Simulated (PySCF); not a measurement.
Simulated absorption spectrum

Compound: C3H7NO2.
SMILES: `CC(C)[N+](=O)[O-]`

Computed, not measured: TDDFT B3LYP/def2-SVPD, vertical, gas phase, core orbitals frozen in the response (PySCF 2.14.0, density-fitted response routines). Geometry: PBE0-D3(BJ)/def2-SVP, one conformer, isolated molecule. Torsions of this conformer, `[CH3:1][CH:2]([CH3:3])[N+:4](=[O:5])[O-:6]`: C1–C2–N4–O5 -119°.

Computed states:

```tsv
state	E (eV)	f
S1	4.32	0.0002
S2	4.59	0.0001
S3	7.04	0.022
S4	7.05	0.097
S5	7.29	0.040
S6	7.81	0.012
S7	7.99	0.0061
S8	8.23	0.021
S9	8.42	0.0001
S10	8.50	0.0071
```

Broadening: Gaussians 0.3 eV wide at half height, area fixed by f = 4.319×10⁻⁹ ∫ε dν̃. The width is an assumption, not a result. The curve ends short of the highest state used, and states not computed would add to its high-energy end.

Question: Give the broadened spectrum and its maxima.

Answer: 
(E (eV), ε (L mol⁻¹ cm⁻¹)): (3.87, 0), (3.99, 0), (4.10, 3), (4.22, 11), (4.33, 16), (4.45, 15), (4.56, 14), (4.68, 9), (4.79, 3), (4.91, 0), (5.02, 0), (5.14, 0), (5.25, 0), (5.37, 0), (5.48, 0), (5.60, 0), (5.72, 0), (5.83, 0), (5.95, 0), (6.06, 0), (6.18, 0), (6.29, 0), (6.41, 0), (6.52, 2), (6.64, 59), (6.75, 654), (6.87, 3902), (6.98, 9328), (7.10, 11136), (7.21, 7908), (7.33, 4414), (7.44, 1909), (7.56, 540), (7.67, 663), (7.79, 1257), (7.90, 1358)

Maxima: 284 nm (4.36 eV), ε about 16, made up of S1 (84%) and S2 (16%); 175 nm (7.07 eV), ε about 11000, made up of S3 (17%) and S4 (76%); 158 nm (7.86 eV), ε about 1400, made up of S6 (75%) and S7 (23%) (ε in L mol⁻¹ cm⁻¹; maxima over ε = 5, shares over 10%).

Question: On this curve, what absorbance would a 10⁻⁵ mol/L sample give at 266 nm over a 1 cm path?

Answer: 266 nm is 4.661 eV, where ε is about 10 L mol⁻¹ cm⁻¹, so A = ε c l ≈ 0.0001 (Beer–Lambert, with the gas-phase spectrum and the assumed width).

Question: What would ε be at 7.07 eV, the highest of these maxima, with half the width (0.15 eV)?

Answer: About 20500 L mol⁻¹ cm⁻¹ against 11400, a factor of about 1.8; a lone state at its own centre would give exactly 2.

Question: Coming from long wavelengths, where does ε first pass 100 L mol⁻¹ cm⁻¹?

Answer: At about 186 nm (6.66 eV), 2.34 eV above S1.

All these states lie below the vertical ionisation energy of 10.97 eV (ΔSCF).

The TDDFT B3LYP/def2-SVPD run behind this (13 atoms in its input) needed 5.1 min (wall time) on one thread (processor not recorded).
